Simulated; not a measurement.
CeO2 (fluorite, Fm-3m), plane-wave PAW PBE, all energies at zero smearing, with the estimated change up to a 700 eV cutoff added, with one set of potentials and settings (totals compare only within such a set). Cell of 3 atoms (1 Ce, 2 O): -7715.838 eV.

| element | reference phase | E (eV/atom) |
|---|---|---|
| Ce | Fm-3m, 1 atoms in the cell | -6575.5970 |
| O | C2/m, 4 atoms in the cell, spin-polarised | -565.0000 |

Formation energy per atom, worked out: (-7715.838 − 1×(-6575.5970) − 2×(-565.0000))/3 = -3.414 eV/atom (-329 kJ per mol of atoms), at 0 K, without zero-point energy or fitted corrections.

Measured, for comparison: ΔH_f (eV/atom) -3.76 [room temperature; 298 K; as given in CRC Handbook of Chemistry and Physics, Standard Thermodynamic Properties of Chemical Substances] against -3.41. The calculation is for a static lattice.

Symmetry was held in the PBE relaxation. The run is not spin-polarised. The 4f shell is in the valence. No Hubbard U is applied. The references are the lowest solids computed at this level, not always the standard phases (solids in place of the gases). Spin–orbit coupling is left out wherever it is not named.

Potentials: the later of the program's two PAW sets.
